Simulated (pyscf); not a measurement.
**Routes from H₂Al–Cl + H₂C=CH₂**

Candidate steps break at most two bonds and form at most two. Each was searched with GFN2-xTB (tblite) first. Single points on ωB97X-D3(BJ)/def2-SVP structures (PySCF, gas phase). Correlated levels are frozen-core, on RHF or UHF. ΔMP2 is the change of the MP2 total energy from the triple- to the quadruple-zeta basis. Energies: CCSD(T)/def2-TZVPP + ΔMP2(QZVPP), eV, from the separated reactants, singlet surface; ΔG‡ with ideal gas, 1 atm, RRHO with modes under 100 cm⁻¹ raised to 100, one conformer, R ln 2 for chiral ones without a mode under 150 cm⁻¹.

```json
[
 {"products": "H₃C–CH₂–AlH–Cl", "type": "addition across a multiple bond or ene-type step", "ΔE‡": "0.17", "ΔE": "-1.41", "ΔG‡ 298 K": "0.69", "ΔG‡ 900 K": "1.65", "ν‡ (cm⁻¹)": "775i"},
 {"products": "H₂Al–CH₂–CH₂–Cl", "type": "addition across a multiple bond or ene-type step", "ΔE‡": "0.79", "ΔE": "+0.71", "ΔG‡ 298 K": "1.32", "ΔG‡ 900 K": "2.29", "ν‡ (cm⁻¹)": "322i"}
]
```

Row 1: On the reactant side the descent ends in a bound adduct, 0.65 eV under the separated species and 0.63 eV under the saddle at ωB97X-D3(BJ)/def2-TZVP. Row 2: On the reactant side the descent ends in a bound adduct (not fully relaxed), 0.64 eV under the separated species and 1.20 eV under the saddle at ωB97X-D3(BJ)/def2-TZVP. The product was computed in a ring form, with Cl also in contact with Al. 

Candidates left out of the table:
- Al–Cl + H₃C–CH₃: the search reached a structure with one imaginary mode (1426i cm⁻¹), for which no correlated energies were computed

Plain bond fissions and candidates not yet searched are not listed, and one of them may be faster. Each barrier is that of the saddle found; lower ones may exist. The CCSD(T) − MP2 part came from the unnamed code, without density fitting, on the same reference.
